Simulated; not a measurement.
Program: an electronic-structure code.

Input:

```yaml
crystal:
  periodic: [false, false, false]
  atoms:
    - { symbol: Al, position_ang: [0.039768, -0.066944, -0.002565] }
    - { symbol: H, position_ang: [-0.054309, -0.064385, 1.595295] }
    - { symbol: H, position_ang: [1.369681, 0.187734, -0.837487] }
    - { symbol: O, position_ang: [-1.359315, -0.367211, -0.961808] }
    - { symbol: H, position_ang: [-2.237524, -0.535894, -0.584935] }
basis:
  gaussian: { orbitals: def2-SVP }
hamiltonian:
  xc: pbe
md:
  timestep: 0.25
  n_steps: 25
  ensemble: nve
  temperature: 700.0
  initial_velocities: maxwell_boltzmann
  seed: 474511
  masses: [{ species: Al, mass: 0.0 }]
```

Command:

```bash
$ dft run input.yaml --threads 1 --pin off --max-ram 2048MiB --backend cpu --events-out ev --progress --plain --runs-dir out
```

Q: What does the program answer?

A: The program refused the input.

```
Error: invalid value for `md.masses[].mass`: must be finite and > 0; got 0 u
```

The PBE/def2-SVP dynamics run behind this (5 atoms in its input) lasted 0.03 s of wall time on one thread of Arm Neoverse V1. The host was shared, so the time is rough. The program was a development build.
